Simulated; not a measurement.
Results of PBE (PAW) for chalcopyrite CdSnP₂.

Numerical settings: plane-wave cutoff 520 eV, 8×8×8 k mesh, Fermi–Dirac smearing 0.01 eV, scalar-relativistic PAW data made under PBE.

Shape and atoms are relaxed at each volume.

Pressure at four volumes; x = ln(V/26.187 Å³). One pressure is withheld.

```json
[
 {"V (Å³/atom)": "25.139", "x": "-0.0408", "P (GPa)": "?"},
 {"V (Å³/atom)": "25.663", "x": "-0.0202", "P (GPa)": "1.21"},
 {"V (Å³/atom)": "26.187", "x": "0.0000", "P (GPa)": "0.00"},
 {"V (Å³/atom)": "27.234", "x": "0.0392", "P (GPa)": "-2.04"}
]
```

### Question
Pass a parabola P(x) through the three rows shown, estimate the bulk modulus and its pressure derivative near zero pressure, and predict the withheld pressure.

### Answer
Slopes between the rows: (0.00 − (1.21))/(0.0000 − (-0.0202)) = -59.90 and (-2.04 − (0.00))/(0.0392 − (0.0000)) = -52.04 GPa. Their difference over the span 0.0594 is c = 7.86/0.0594 = 132.3 GPa, so P(x) = 1.21 + (-59.90)(x − (-0.0202)) + 132.3 (x − (-0.0202))(x − (0.0000)). At the middle row B = −dP/dx = −[-59.90 + 132.3 × 0.0202] = 57.2 GPa, and B′ = dB/dP = 2c/B = 4.6. At x = -0.0408 the parabola gives 2.56 GPa; the run gives 2.57 GPa. The Birch–Murnaghan fit to the energies at all volumes has B0 = 57.1 GPa and B′ = 4.7.

Note: the relaxation could not lower the start's symmetry, so the cell can be a saddle point above a distorted one.

Spin–orbit coupling is not included.

The program is a quantum-chemistry and plane-wave code.
